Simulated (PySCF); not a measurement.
Lewis adducts of Al(Cl)3. Isolated molecules, 0 K electronic values unless said otherwise. One relaxed conformer stands for each flexible species; it need not be the lowest. Strings in code marks are SMILES.

The numbers are results of PBE-D3(BJ)/def2-TZVP // PBE0-D3(BJ)/def2-SVP run with PySCF, not measurements. All candidates: neutral, multiplicity 1. Excitations are Tamm–Dancoff values on a coarser integration grid. The basis has no diffuse functions, so Rydberg states are missing or too high.

```json
{
  "LUMO": "-0.74 eV",
  "T1 excitation (TDA)": "6.33 eV",
  "S1 excitation (TDA)": "6.44 eV"
}
```

Problem. Which member has these values?
A. [Al(Cl)3(H2O)]
B. [Al(Cl)3(pyridine)]
C. [Al(Cl)3(O(CH3)2)]
D. `[Cl][Al]([Cl])[Cl]`

Solution. C, [Al(Cl)3(O(CH3)2)]. The others give `[Cl][Al]([Cl])[Cl]`: -2.19 eV, 5.65 eV, 5.88 eV; [Al(Cl)3(pyridine)]: -3.47 eV, 3.37 eV, 3.38 eV; [Al(Cl)3(H2O)]: -1.71 eV, 5.59 eV, 5.64 eV
